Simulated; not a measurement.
# CAM-B3LYP/STO-3G run of NClO (nitrosyl chloride)

What is the vertical ionisation energy of NClO (nitrosyl chloride) at CAM-B3LYP/STO-3G? 

The calculation is run with an electronic-structure code.

51 further runs of the same task are left out: 3 that didn't finish, 48 set aside as unsound or not needed.

### Step 1. The structure to begin with

NClO has 3 atoms, charge 0, and is taken as a singlet. As SMILES, `O=NCl`. Geometry: relaxed at GFN2-xTB.

Bond lengths: O1–N2 1.163 Å, N2–Cl3 1.793 Å. Angles: O1–N2–Cl3 115.6°.

### Step 2. A single-point energy at CAM-B3LYP/STO-3G

Input file job.yaml:

```yaml
crystal:
  periodic: [false, false, false]
  atoms:
    - {symbol: O, position_ang: [0.995450, -0.326040, 0.512650]}
    - {symbol: "N", position_ang: [0.005860, -0.551390, -0.056070]}
    - {symbol: Cl, position_ang: [-1.001310, 0.877440, -0.456580]}
basis:
  gaussian: {orbitals: STO-3G}
hamiltonian: {xc: {name: CAM-B3LYP}}
accuracy: high
```

On the command line:

```console
dft run job.yaml --threads 1 --pin off --max-ram 2610MiB --events-out events.jsonl --progress --plain --runs-dir runs
```

Output:

```text
Warning: RAYON_NUM_THREADS=1 ignored (pool sized by the plan → 1); use --threads N
Functional definition: CAM-B3LYP
  name "CAM-B3LYP"
  parameter alpha = 0.19
  parameter beta = 0.46
  parameter omega = 0.33/bohr
  parameter ac = 0.81
  exchange = (1 - alpha - beta)*b88_x + beta*b88_x_sr(omega) + alpha*exact_x + beta*exact_x_lr(omega)
  correlation = (1 - ac)*vwn5_c + ac*lyp_c
328 factors; integrals over basis functions are off by at most 3.2e-8 eV
134 factors; integrals over basis functions are off by at most 1.2e-9 eV
mean field evaluation 1: about -15868.4768 eV, gradient 2.1e1 eV
mean field evaluation 2: about -15868.1908 eV, gradient 2.6e1 eV
mean field evaluation 4: about -15870.6550 eV, gradient 1.9e0 eV
mean field evaluation 8: about -15870.6611 eV, gradient 3.1e-2 eV
mean field evaluation 16: about -15870.6612 eV, gradient 3.4e-7 eV
mean field -15870.66115826 eV, -583.2360400455 hartree, gradient 8.7e-8 eV, S^2 0.000000; 0 other end points of the search recorded, 0 dependent functions left out
reference -15870.66116786 eV, -583.2360403983 hartree; 16, 16 occupied and 3, 3 virtual orbitals, 328 factors
Total energy: -15870.66116786 eV, -583.2360403983 hartree
```

It took 0.89 s on 1 thread of Arm Neoverse V1, shared host.

### Step 3. The doublet cation

Input file input.yaml:

```yaml
crystal:
  periodic: [false, false, false]
  atoms:
    - {symbol: O, position_ang: [0.995450, -0.326040, 0.512650]}
    - {symbol: N, position_ang: [0.005860, -0.551390, -0.056070]}
    - {symbol: Cl, position_ang: [-1.001310, 0.877440, -0.456580]}
basis:
  gaussian:
    orbitals: STO-3G
accuracy: high
hamiltonian:
  xc: {name: CAM-B3LYP}
magnetization:
  spin_polarized: true
  initial_magnetization: 1
total_charge: 1
```

On the command line:

```console
dft run input.yaml --threads 1 --pin off --max-ram 2610MiB --events-out events.jsonl --progress --plain --runs-dir runs
```

Output, cut to the lines that bear on the results:

```text
Warning: RAYON_NUM_THREADS=1 ignored (pool sized by the plan → 1); use --threads N
[... 2 set-up lines as earlier in the session ...]
[...]
328 factors; integrals over basis functions are off by at most 3.2e-8 eV
133 factors; integrals over basis functions are off by at most 1.2e-9 eV
[...]
mean field -15860.77883670 eV, -582.8728714267 hartree, gradient 1.8e-8 eV, S^2 0.767840; 3 other end points of the search recorded, 0 dependent functions left out
reference -15860.77884628 eV, -582.8728717789 hartree; 16, 15 occupied and 3, 4 virtual orbitals, 328 factors
Total energy: -15860.77884628 eV, -582.8728717789 hartree
```

It took 2.1 s on 1 thread of Arm Neoverse V1, shared host; peak memory 0.11 GiB.

### Step 4. What came out

Level: CAM-B3LYP/STO-3G.

| quantity | value |
| --- | --- |
| singlet NClO: total energy | -583.23604 Eh |
| doublet cation: total energy | -582.87287 Eh |
| doublet cation: ⟨S²⟩ | 0.768 |
| vertical ionisation energy (to the doublet cation) | 9.882 eV |

The vertical ionisation energy comes to 9.88 eV (228 kcal/mol). In a minimal basis such a difference can be off by several eV, whatever the method.
